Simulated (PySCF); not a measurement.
Consider ethylene glycol, `OCCO` (C2H6O2). Atom numbers as in the mapped SMILES `[OH:1][CH2:2][CH2:3][OH:4]`.

Computed at PBE0-D3(BJ)/ma-def2-TZVP // PBE0-D3(BJ)/ma-def2-SVP with PySCF (density fitting, grid level 2). Zero-point and thermal terms (298.15 K, 1 bar) come from unscaled PBE0-D3(BJ)/ma-def2-SVP harmonic frequencies, with soft modes damped to free rotors in the entropy.

Q: Rank these of its positions by gas-phase deprotonation enthalpy, most acidic first.
A. O1 (hydroxyl oxygen)
B. C2 (methylene carbon)

A: A (1522 kJ/mol), B (1672 kJ/mol).

Q: For C2 (methylene carbon), what are ΔE (electronic) and ΔG(298 K) of the loss of the proton?

A: ΔE = 1707 and ΔG = 1639 kJ/mol, beside ΔH = 1672 kJ/mol. The product is `O[CH-]CO`.

Q: Of those listed, which site of deprotonation is favoured in acetonitrile (IEF-PCM), and by how much?

A: O1 (hydroxyl oxygen), by 153 kJ/mol over C2 (methylene carbon); the gas phase favours the same one.

Cost: the PySCF run behind this (10 atoms in its input) took 4.6 min on one thread of Intel Xeon 6975P-C, with a peak memory of 0.6 GiB. The host was shared with other jobs.
